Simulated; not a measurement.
Two structures of C₃H₆S, closed shell, reached by relaxing down either side of one saddle point (PBE0-D4/def2-TZVP). Energies are electronic, without zero-point energy. Computed with an electronic-structure code (basis: def2-TZVPP and def2-QZVPP); correlated methods freeze the cores. Extrapolation: Hartree–Fock as exp(−7.88 √X), correlation as X^−2.97. First:

H1  (1.554, 0.271, -0.861)
C2  (0.840, 0.723, -0.171)
C3  (-0.279, -0.221, 0.121)
S4  (-1.512, 0.331, 1.255)
C5  (-0.355, -1.453, -0.375)
H6  (1.364, 1.003, 0.747)
H7  (0.462, 1.645, -0.624)
H8  (-1.319, 1.647, 1.073)
H9  (0.436, -1.836, -1.008)
H10  (-1.189, -2.110, -0.158)
(Å)

Second:

```csv
atom,x (Å),y (Å),z (Å)
H1,0.7025,-1.0926,-1.4143
C2,0.6630,1.1507,-0.0796
C3,-0.1034,0.0931,0.1684
S4,-1.3003,0.0115,1.4572
C5,-0.0442,-1.1735,-0.6243
H6,0.6090,2.0616,0.5036
H7,1.3778,1.1216,-0.8937
H8,-1.1054,1.2450,1.9488
H9,0.2142,-2.0227,0.0148
H10,-1.0132,-1.3945,-1.0809
```

(1) Which bonds change from the first to the second?

(2) Give the saddle point's structure and its height above each. (An estimate is asked for; the value comes from the calculation.)

The T1 diagnostic stays at or below 0.013. The restricted Hartree–Fock reference is unstable towards an unrestricted one at one or more of these structures.

Answers

(1) C₃H₆S (C=C(C)S) → C₃H₆S (C=C(C)S); bonds formed: H1–C5; bonds broken: H1–C2.

(2) Computed: 325.5 kJ/mol above the first and 325.3 kJ/mol above the second (CCSD(T) at an estimated basis limit (MP2 extrapolated from triple and quadruple zeta, plus CCSD(T) − MP2 in triple zeta)).
```tsv
atom	x (Å)	y (Å)	z (Å)
H1	0.9336	-0.3688	-0.9881
C2	0.8027	0.8079	-0.1084
C3	-0.2565	-0.0460	0.2664
S4	-1.4352	0.1802	1.5139
C5	-0.1858	-1.2056	-0.5368
H6	1.3284	1.4366	0.6136
H7	0.6940	1.2747	-1.0851
H8	-1.4560	1.5239	1.5231
H9	0.6548	-1.8648	-0.3315
H10	-1.0801	-1.7379	-0.8673
```

For scale, one of the runs: CCSD(T)/def2-TZVPP, 219 basis functions (an equivalent command: `dft run in.yaml --threads 4`). Time: 59 s of wall clock on 4 CPU threads; the host was shared. Peak host memory: 3.4 GiB.
